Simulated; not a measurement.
Reaction: CHN (methanidylidyneazanium, SMILES [C-]#[NH+]) → CHN (parent SMILES [C-]#[NH+], triplet)
Each species at its own B3LYP-D3(BJ)/def2-TZVP minimum.

Total energies in hartree. UHF or UKS for unpaired electrons; spin-orbit terms are left out. Correlated methods leave the cores frozen. No relativity. The UHF reference of CHN (parent SMILES [C-]#[NH+], triplet) is spin-contaminated (<S^2> up to 0.31 over the pure value in the sets run). The spin of CHN (parent SMILES [C-]#[NH+], triplet) was assumed, and the state is the lowest solution found for it.

```tsv
species	HF/cc-pVTZ	CCSD(T)/cc-pVTZ	HF/cc-pVQZ	CCSD(T)/cc-pVQZ	CCSDT(Q)/cc-pVTZ
1: CHN (SMILES [C-]#[NH+])	-92.89264	-93.25116	-92.89921	-93.27754	-93.25242
2: CHN (parent SMILES [NH+]#[C-], triplet)	-92.75669	-93.08033	-92.76351	-93.10566	-93.08359
```

Task: Work out the adiabatic triplet-singlet gap (0 K, harmonic B3LYP-D3(BJ) zero-point energies) in kJ/mol: take Hartree-Fock from cc-pVQZ, extrapolate the CCSD(T) correlation energy as X^-3 (X = 3, 4), and add CCSDT(Q) - CCSD(T) in cc-pVTZ. The further terms named in the bracket sum to -0.00230 hartree. 1 hartree = 2625.5 kJ/mol.

Result: 
Species 1: correlation (64·(-0.37833) - 27·(-0.35852))/37 = -0.39279; step -0.00126; E1 = -92.89921 + (-0.39279) + (-0.00126) = -93.29326
Species 2: correlation (64·(-0.34215) - 27·(-0.32364))/37 = -0.35566; step -0.00326; E2 = -92.76351 + (-0.35566) + (-0.00326) = -93.12243
-1·E1 +1·E2 -0.00230 = 0.16853 hartree = 442.5 kJ/mol.
